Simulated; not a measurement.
## TaCu2: from a trial structure to a relaxed crystal

Method: DFT PBE, scalar-relativistic, plane waves, PAW. Cutoff 420 eV, Γ-centred k mesh, Gaussian smearing, no spin polarisation in the final step.

TaCu2 was placed on the fluorite structure type (Fm-3m, No. 225), with Ta in place of Ca, Cu in place of F, at a guessed volume.

```yaml
crystal:
  lattice:
    - [0.00000, 2.74453, 2.74453]
    - [2.74453, 0.00000, 2.74453]
    - [2.74453, 2.74453, 0.00000]
  atoms:
    - { symbol: Ta, position: [0.00000, 0.00000, 0.00000] }
    - { symbol: Cu, position: [0.25000, 0.25000, 0.25000] }
    - { symbol: Cu, position: [0.75000, 0.75000, 0.75000] }
```

Cell and atoms relax at zero pressure; the relaxation can't lower the symmetry of the start. After a coarse first stage the cell is made exact in the group found at 0.06 Å.

Energies over the elements count from the elements' standard structures at the same level, with no empirical corrections.

(1) Which crystal results?

(2) What are its volume, energy, density and gap?

Results:

(1) It keeps Fm-3m (No. 225). The result has the fluorite structure. Conventional cell: a = 5.905 Å. Ta is coordinated by 8 Cu at 2.56 Å; Cu is coordinated by 4 Ta at 2.56 Å and 6 Cu at 2.95 Å.

Space group Fm-3m (No. 225). a = 5.905 Å, b = 5.905 Å, c = 5.905 Å, α = 90.00°, β = 90.00°, γ = 90.00°
| atom | site | symmetry | x | y | z |
| --- | --- | --- | --- | --- | --- |
| Ta | 4a | m-3m | 0.0000 | 0.0000 | 0.0000 |
| Cu | 8c | -43m | 0.2500 | 0.7500 | 0.7500 |

(2) The volume per atom is 17.16 Å³ and the density is 9.94 g/cm³. The energy over the elements is 0.82 eV/atom and the gap on the 14×14×14 mesh is 0 eV (a metal).

The final run used a 14×14×14 mesh on its 3-atom cell and 0.10 eV smearing. The k mesh leaves about 4 meV/atom of noise in metals. Spin–orbit coupling is left out. Symmetry constrained the relaxation, so the result can be a saddle point. The steps took of the order of 40 core-seconds in all.

Cost: 3 runs of about 0.73 core-minutes in all, on Arm Neoverse V1 (shared hosts).